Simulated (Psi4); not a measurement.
# C3H2F+ (SMILES Fc1c[cH+]1): r2SCAN/aug-cc-pVDZ

What is the vertical singlet–triplet gap of C3H2F+ at r2SCAN/aug-cc-pVDZ? The job is set up through a Python script.

The calculation is run with Psi4 1.11.

## 1. The system as given

C3H2F+ has 6 atoms, charge +1, and is taken as a singlet. SMILES: `Fc1c[cH+]1`. The shape is that of a GFN2-xTB optimisation.

Bond lengths: F1–C2 1.251 Å, C2–C3 1.384 Å, C2–C4 1.384 Å, C3–C4 1.382 Å, C3–H5 1.077 Å, C4–H6 1.077 Å. Angles: F1–C2–C3 150.1°, F1–C2–C4 150.0°, C3–C2–C4 59.9°, C2–C3–C4 60.1°, C2–C4–C3 60.1°, C2–C3–H5 150.5°, C4–C3–H5 149.5°, C2–C4–H6 150.6°, C3–C4–H6 149.4°.

## 2. The energy at r2SCAN/aug-cc-pVDZ

Input file c3h2f.xyz:

```xyz
6
C3H2F
F     -0.466690    -1.833010     0.722760
C     -0.178030    -0.700530     0.276220
C      0.660170     0.122710    -0.455960
C     -0.464080     0.648280     0.152430
H      1.540110     0.265140    -1.059800
H     -1.091470     1.497420     0.364360
```

Input file calc.py:

```python
import psi4

psi4.set_memory(1600000000)
psi4.set_num_threads(1)
psi4.set_output_file('output.dat', False)

with open('c3h2f.xyz') as f:
    atoms = ''.join(f.readlines()[2:])
geom = psi4.geometry('1 1\n' + atoms + 'symmetry c1\nno_reorient\nno_com')

psi4.set_options({
    'puream': True,
    'e_convergence': 1e-09,
    'd_convergence': 1e-08,
    'scf_type': 'pk',
    'dft_radial_points': 99,
    'dft_spherical_points': 590,
})

E, wfn = psi4.energy('r2scan/aug-cc-pVDZ', molecule=geom, return_wfn=True)
psi4.oeprop(wfn, 'QUADRUPOLE', 'MULLIKEN_CHARGES', 'LOWDIN_CHARGES', title='R2SCAN')
print(f'total energy {E:.8f} hartree = {E * 27.211386:.5f} eV')
for k, v in sorted(psi4.core.scalar_variables().items()):
    print(f'{k:45s} {v:18.10f}')
```

Started as:

```sh
python calc.py
```

output.dat:

```text
[...]
  Running in c1 symmetry.
[...]
  Nuclear repulsion =  100.791066773351162
[...]
  Multiplicity = 1
[...]
  Nalpha       = 14
  Nbeta        = 14
[...]
    Number of basis functions: 110
[...]
   @RKS iter   1:  -214.70406274164060    1.79689e-01   4.98592e-03 ADIIS/DIIS
[...]
   @RKS iter  11:  -214.86306151171485   -2.70006e-12   4.77743e-09 DIIS
[...]
    Orbital Energies [Eh]
    ---------------------
    Doubly Occupied:
       1A    -24.838088     2A    -10.475408     3A    -10.397536
       4A    -10.397080     5A     -1.524878     6A     -1.191168
       7A     -0.866658     8A     -0.843944     9A     -0.794610
      10A     -0.741626    11A     -0.728340    12A     -0.643697
      13A     -0.616148    14A     -0.576874
[...]
  @RKS Final Energy:  -214.86306151171485
   => Energetics <=
    Nuclear Repulsion Energy =            100.7910667733511616
    One-Electron Energy =                -484.4854973345762801
    Two-Electron Energy =                 195.8241777869905320
    DFT Exchange-Correlation Energy =     -26.9928087374802885
    Empirical Dispersion Energy =           0.0000000000000000
    VV10 Nonlocal Energy =                  0.0000000000000000
    Total Energy =                       -214.8630615117148466
[...]
 Multipole Moments:
 ------------------------------------------------------------------------------------
     Multipole            Electronic (a.u.)      Nuclear  (a.u.)        Total (a.u.)
 ------------------------------------------------------------------------------------
 L = 1.  Multiply by 2.5417464519 to convert [e a0] to [Debye]
 Dipole X            :          6.9589509           -6.8846691            0.0742818
 Dipole Y            :         27.3364843          -27.0453257            0.2911586
 Dipole Z            :        -10.7833992           10.6685244           -0.1148748
 Magnitude           :                                                    0.3216945
 L = 2.  Multiply by 1.3450342976 to convert [e a0^2] to [Debye ang]
 Quadrupole XX       :        -45.4571760           34.3564209          -11.1007551
 Quadrupole XY       :        -21.9037489           21.0771706           -0.8265783
[...]
  Mulliken Charges: (a.u.)
   Center  Symbol    Alpha    Beta     Spin     Total
       1     F     4.61361  4.61361  0.00000 -0.22722
       2     C     2.81729  2.81729  0.00000  0.36542
       3     C     2.64660  2.64660  0.00000  0.70679
       4     C     2.64717  2.64717  0.00000  0.70567
       5     H     0.63774  0.63774  0.00000 -0.27549
       6     H     0.63759  0.63759  0.00000 -0.27517
   Total alpha = 14.00000, Total beta = 14.00000, Total charge =  1.00000
  Lowdin Charges: (a.u.)
   Center  Symbol    Alpha    Beta     Spin     Total
[...]
```

Standard output:

```text
total energy -214.86306151 hartree = -5846.72170 eV
CURRENT ENERGY                                   -214.8630615117
CURRENT REFERENCE ENERGY                         -214.8630615117
DD SOLVATION ENERGY                                 0.0000000000
DFT FUNCTIONAL TOTAL ENERGY                      -214.8630615117
DFT TOTAL ENERGY                                 -214.8630615117
DFT VV10 ENERGY                                     0.0000000000
DFT XC ENERGY                                     -26.9928087375
GRID ELECTRONS ALPHA                               14.0000000229
GRID ELECTRONS BETA                                14.0000000229
GRID ELECTRONS TOTAL                               28.0000000458
NUCLEAR REPULSION ENERGY                          100.7910667734
ONE-ELECTRON ENERGY                              -484.4854973346
PCM POLARIZATION ENERGY                             0.0000000000
PE ENERGY                                           0.0000000000
SCF ITERATION ENERGY                             -214.8630615117
SCF ITERATIONS                                     11.0000000000
SCF TOTAL ENERGY                                 -214.8630615117
TWO-ELECTRON ENERGY                               195.8241777870
XC GRID RADIAL POINTS                              99.0000000000
XC GRID SPHERICAL POINTS                          590.0000000000
XC GRID TOTAL POINTS                           339040.0000000000
```

Wall time 28 s (1 thread of Intel Xeon 6975P-C (Granite Rapids), shared host); peak memory 0.55 GiB.

## 3. The triplet: energy and forces at U-r2SCAN/aug-cc-pVDZ

Input file calc.py:

```python
import psi4

psi4.set_memory(1600000000)
psi4.set_num_threads(1)
psi4.core.set_output_file('psi4.out', False)

molecule = psi4.geometry("""
1 3
F     -0.466690    -1.833010     0.722760
C     -0.178030    -0.700530     0.276220
C      0.660170     0.122710    -0.455960
C     -0.464080     0.648280     0.152430
H      1.540110     0.265140    -1.059800
H     -1.091470     1.497420     0.364360
symmetry c1
""")

psi4.set_options({
    'basis': 'aug-cc-pVDZ',
    'reference': 'uks',
    'puream': True,
    'e_convergence': 1e-09,
    'd_convergence': 1e-08,
    'scf_type': 'pk',
    'dft_radial_points': 99,
    'dft_spherical_points': 590,
    'maxiter': 200,
})

e, wfn = psi4.gradient("r2scan", molecule=molecule, return_wfn=True)
psi4.oeprop(wfn, "DIPOLE", "MAYER_INDICES", "QUADRUPOLE")
print('gradient / Eh bohr^-1')
print(e.np.round(6))
print(f'energy = {wfn.energy():.10f} Eh')
```

Started as:

```sh
python calc.py
```

psi4.out, shortened:

```text
[...]
  Running in c1 symmetry.
[...]
  Nuclear repulsion =  100.791066773351162
[...]
  Multiplicity = 3
[...]
  Nalpha       = 15
  Nbeta        = 13
[...]
    Number of basis functions: 110
[...]
   @UKS iter   1:  -214.09900458911113    7.84747e-01   9.18031e-03 ADIIS/DIIS
[...]
   @UKS iter  49:  -214.64160742242996    1.13687e-13   2.71078e-09 DIIS
[...]
   @S^2 Observed:                2.033396749E+00
[...]
  @UKS Final Energy:  -214.64160742242996
   => Energetics <=
    Nuclear Repulsion Energy =            100.7910667733511616
    One-Electron Energy =                -483.6419417190590480
    Two-Electron Energy =                 195.1657070332299213
    DFT Exchange-Correlation Energy =     -26.9564395099519736
    Empirical Dispersion Energy =           0.0000000000000000
    VV10 Nonlocal Energy =                  0.0000000000000000
    Total Energy =                       -214.6416074224299564
[...]
  -Total Gradient:
     Atom            X                  Y                   Z
    ------   -----------------  -----------------  -----------------
       1       -0.001488274179    -0.005686071473     0.002259307788
       2        0.012739808541     0.049656822479    -0.019604162411
       3       -0.042965218105    -0.009634203887     0.036327243495
       4        0.028364343986    -0.047682143034    -0.013780298354
       5       -0.017903602206     0.014694427177     0.005577749602
       6        0.021198160784    -0.001567102904    -0.010693681396
[...]
 Multipole Moments:
 ------------------------------------------------------------------------------------
     Multipole            Electronic (a.u.)      Nuclear  (a.u.)        Total (a.u.)
 ------------------------------------------------------------------------------------
 L = 1.  Multiply by 2.5417464519 to convert [e a0] to [Debye]
 Dipole X            :         -0.7751522            0.9947838            0.2196315
 Dipole Y            :         -3.0461754            3.9076970            0.8615216
 Dipole Z            :          1.2010364           -1.5413288           -0.3402924
 Magnitude           :                                                    0.9519750
 L = 2.  Multiply by 1.3450342976 to convert [e a0^2] to [Debye ang]
 Quadrupole XX       :        -44.2965823           32.7561080          -11.5404743
 Quadrupole XY       :        -14.9962027           14.7905911           -0.2056116
[...]
```

Standard output:

```text
gradient / Eh bohr^-1
[[-0.001488 -0.005686  0.002259]
 [ 0.01274   0.049657 -0.019604]
 [-0.042965 -0.009634  0.036327]
 [ 0.028364 -0.047682 -0.01378 ]
 [-0.017904  0.014694  0.005578]
 [ 0.021198 -0.001567 -0.010694]]
energy = -214.6416074224 Eh
```

Wall time 2.8 min (1 thread of Intel Xeon 6975P-C (Granite Rapids), shared host); peak memory 0.55 GiB.

## 4. What came out

At r2SCAN/aug-cc-pVDZ:

| quantity | value |
| --- | --- |
| singlet: total energy | -214.86306 Eh |
| singlet: HOMO energy | -15.70 eV |
| singlet: LUMO energy | -9.02 eV |
| singlet: HOMO–LUMO gap | 6.68 eV |
| triplet: total energy | -214.64161 Eh |
| triplet: HOMO energy (highest over α and β) | -10.09 eV |
| triplet: ⟨S²⟩ | 2.033 |
| triplet: largest force on an atom | 2.940 eV/Å |
| vertical energy of the triplet above the singlet | 6.026 eV |

At this shape the triplet lies 6.03 eV (581 kJ/mol) above the singlet.
